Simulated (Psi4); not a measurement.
# UMP3/aug-cc-pVDZ run of C2H3O2 (SMILES CC([O])=O)

What is the vertical doublet–quartet gap of C2H3O2 at UMP3/aug-cc-pVDZ? 

Program for the calculation: Psi4 1.11.

2 further runs of the same task are left out: 2 set aside as unsound or not needed.

### 1 The molecule

The species is C2H3O2 (7 atoms), meant as a doublet with charge 0. SMILES: `CC([O])=O`. Geometry: relaxed at PBE0-D4/def2-TZVP.

Bond lengths: C1–C2 1.483 Å, C2–O3 1.251 Å, C2–O4 1.249 Å, C1–H5 1.090 Å, C1–H6 1.092 Å, C1–H7 1.092 Å. Angles: C1–C2–O3 124.3°, C1–C2–O4 124.7°, O3–C2–O4 111.0°, C2–C1–H5 110.3°, C2–C1–H6 109.3°, C2–C1–H7 109.2°, H5–C1–H6 110.1°, H5–C1–H7 109.9°, H6–C1–H7 108.0°.

### 2 A single-point energy at UMP3/aug-cc-pVDZ

input.dat reads:

```
memory 1600 MB

molecule mol {
  0 2
  C     -0.205800     0.612400    -0.181600
  C      0.251400    -0.748200     0.190400
  O      1.053300    -0.992800     1.119400
  O     -0.108400    -1.799900    -0.380000
  H     -0.923800     0.559300    -0.999400
  H     -0.661900     1.090200     0.687400
  H      0.656400     1.210900    -0.481900
  symmetry c1
}

set {
  reference       uhf
  puream          true
  e_convergence   1e-09
  d_convergence   1e-08
  scf_type        pk
  num_frozen_docc 4
  maxiter         200
  mp_type         conv
}

e_tot, wfn = energy('mp3/aug-cc-pVDZ', return_wfn=True)
```

Run with:

```
$ psi4 -n 1 input.dat output.dat
```

output.dat:

```text
[...]
  Running in c1 symmetry.
[...]
  Nuclear repulsion =  113.751886211324276
[...]
  Multiplicity = 2
[...]
  Nalpha       = 16
  Nbeta        = 15
[...]
    Number of basis functions: 119
[...]
   @UHF iter   1:  -227.06267674913286   -8.46820e-01   3.79447e-03 ADIIS/DIIS
[...]
   @UHF iter  24:  -227.18338761805944    7.78755e-12   5.01949e-09 DIIS
[...]
   @S^2 Observed:                7.921462153E-01
[...]
    Orbital Energies [Eh]
    ---------------------
    Alpha Occupied:
       1A    -20.648667     2A    -20.644393     3A    -11.421202
       4A    -11.277196     5A     -1.531782     6A     -1.397727
       7A     -1.054939     8A     -0.814250     9A     -0.745925
      10A     -0.716534    11A     -0.686132    12A     -0.607606
      13A     -0.588650    14A     -0.564148    15A     -0.550676
      16A     -0.522369
    Alpha Virtual:
      17A      0.028954    18A      0.051404    19A      0.053392
      20A      0.079132    21A      0.115086    22A      0.116532
      23A      0.117501    24A      0.141002    25A      0.141600
[...]
  @UHF Final Energy:  -227.18338761805944
   => Energetics <=
    Nuclear Repulsion Energy =            113.7518862113242761
    One-Electron Energy =                -535.5214003175183279
    Two-Electron Energy =                 194.5861264881345960
    Total Energy =                       -227.1833876180594416
  UHF NO Occupations:
  HONO-2 :   14  A 1.9983599
  HONO-1 :   15  A 1.9827637
[...]
 Multipole Moments:
 ------------------------------------------------------------------------------------
     Multipole            Electronic (a.u.)      Nuclear  (a.u.)        Total (a.u.)
 ------------------------------------------------------------------------------------
 L = 1.  Multiply by 2.5417464519 to convert [e a0] to [Debye]
 Dipole X            :          1.1060727           -1.5707630           -0.4646904
 Dipole Y            :         -3.3781043            4.7442647            1.3661604
 Dipole Z            :          0.8928605           -1.2730430           -0.3801824
 Magnitude           :                                                    1.4922701
[...]
	SCS-MP2 Total Energy (a.u.)        :  -227.81737945919340
	SOS-MP2 Total Energy (a.u.)        :  -227.80594997668157
[...]
	SOS-PI-MP2 Total Energy (a.u.)     :  -227.85383938888327
[...]
	MP2 Total Energy (a.u.)            :  -227.84023842421709
[...]
	SCS-MP3 Total Energy (a.u.)        :  -227.81971106078623
[...]
	MP3 Total Energy (a.u.)            :  -227.84956483058838
[...]
```

It took 61 s on 1 thread of Intel Xeon Platinum 8259CL at 2.50GHz (Skylake/Cascade Lake), shared host; peak memory 1.5 GiB.

### 3 The quartet at the same level

c2h3o2.inp reads:

```
memory 1600 MB

molecule mol {
  0 4
  C
  C 1 R2
  O 2 R3 1 A3
  O 2 R4 3 A4 1 D4
  H 1 R5 2 A5 4 D5
  H 1 R6 5 A6 2 D6
  H 1 R7 5 A7 6 D7

  R2 = 1.482784
  R3 = 1.251365
  A3 = 124.27738
  R4 = 1.249354
  A4 = 111.03564
  D4 = 179.88659
  R5 = 1.08956
  A5 = 110.29019
  D5 = 1.88838
  R6 = 1.09155
  A6 = 110.0919
  D6 = -120.71301
  R7 = 1.091683
  A7 = 109.91993
  D7 = -118.85219
  symmetry c1
  no_reorient
  no_com
}

set globals {
  basis aug-cc-pVDZ
  reference uhf
  puream true
  e_convergence 1e-09
  d_convergence 1e-08
  scf_type pk
  num_frozen_docc 4
  maxiter 200
  mp_type conv
}

e_tot = energy("mp3")
```

Run with:

```
$ psi4 -i c2h3o2.inp -o c2h3o2.out -n 1
```

c2h3o2.out:

```text
[...]
  Running in c1 symmetry.
[...]
  Nuclear repulsion =  113.751872148552366
[...]
  Multiplicity = 4
[...]
  Nalpha       = 17
  Nbeta        = 14
[...]
    Number of basis functions: 119
[...]
   @UHF iter   1:  -226.89543362502707   -6.79578e-01   3.07258e-03 ADIIS/DIIS
[...]
   @UHF iter  27:  -227.05338822369740   -4.18083e-11   6.45466e-09 DIIS
[...]
   @S^2 Observed:                3.774667400E+00
[...]
    Orbital Energies [Eh]
    ---------------------
    Alpha Occupied:
       1A    -20.671621     2A    -20.670941     3A    -11.301261
       4A    -11.267307     5A     -1.570949     6A     -1.444410
       7A     -1.040133     8A     -0.844555     9A     -0.781192
      10A     -0.751593    11A     -0.750007    12A     -0.633318
      13A     -0.610742    14A     -0.586966    15A     -0.583046
      16A     -0.576656    17A     -0.248412
    Alpha Virtual:
      18A      0.034185    19A      0.056545    20A      0.057771
      21A      0.075388    22A      0.114340    23A      0.116560
      24A      0.119765    25A      0.147592    26A      0.150064
[...]
  @UHF Final Energy:  -227.05338822369740
   => Energetics <=
    Nuclear Repulsion Energy =            113.7518721485523656
    One-Electron Energy =                -535.5068144227138873
    Two-Electron Energy =                 194.7015540504641251
    Total Energy =                       -227.0533882236973966
  UHF NO Occupations:
  HONO-2 :   15  A 1.0000000
  HONO-1 :   16  A 1.0000000
[...]
 Multipole Moments:
 ------------------------------------------------------------------------------------
     Multipole            Electronic (a.u.)      Nuclear  (a.u.)        Total (a.u.)
 ------------------------------------------------------------------------------------
 L = 1.  Multiply by 2.5417464519 to convert [e a0] to [Debye]
 Dipole X            :          0.0043449           -0.0025562            0.0017887
 Dipole Y            :          0.0662085           -0.0307711            0.0354374
 Dipole Z            :          4.4333030           -5.1570373           -0.7237343
 Magnitude           :                                                    0.7246035
[...]
	SCS-MP2 Total Energy (a.u.)        :  -227.59542520883159
	SOS-MP2 Total Energy (a.u.)        :  -227.58936469696854
[...]
	SOS-PI-MP2 Total Energy (a.u.)     :  -227.63059365645094
[...]
	MP2 Total Energy (a.u.)            :  -227.60754623255764
[...]
	SCS-MP3 Total Energy (a.u.)        :  -227.60530908718090
[...]
	MP3 Total Energy (a.u.)            :  -227.64708174595484
[...]
```

Wall time 61 s (1 thread of Intel Xeon Platinum 8259CL at 2.50GHz (Skylake/Cascade Lake), shared host); peak memory 1.5 GiB.

### 4 Outcome

Level: UMP3/aug-cc-pVDZ, 4 core orbitals frozen.

```
                                                           quantity          value
                                              doublet: total energy  -227.84956 Eh
doublet: HOMO energy (Hartree–Fock orbitals) (highest over α and β)      -10.41 eV
 doublet: LUMO energy (Hartree–Fock orbitals) (lowest over α and β)        0.21 eV
               doublet: correlation energy (4 core orbitals frozen)     -666.2 mEh
                         doublet: ⟨S²⟩ of the reference determinant          0.792
                                              quartet: total energy  -227.64708 Eh
quartet: HOMO energy (Hartree–Fock orbitals) (highest over α and β)       -6.76 eV
 quartet: LUMO energy (Hartree–Fock orbitals) (lowest over α and β)        0.24 eV
               quartet: correlation energy (4 core orbitals frozen)     -593.7 mEh
                         quartet: ⟨S²⟩ of the reference determinant          3.775
                   vertical energy of the quartet above the doublet       5.510 eV
```

**Reading.** At this shape the quartet lies 5.51 eV (532 kJ/mol) above the doublet.
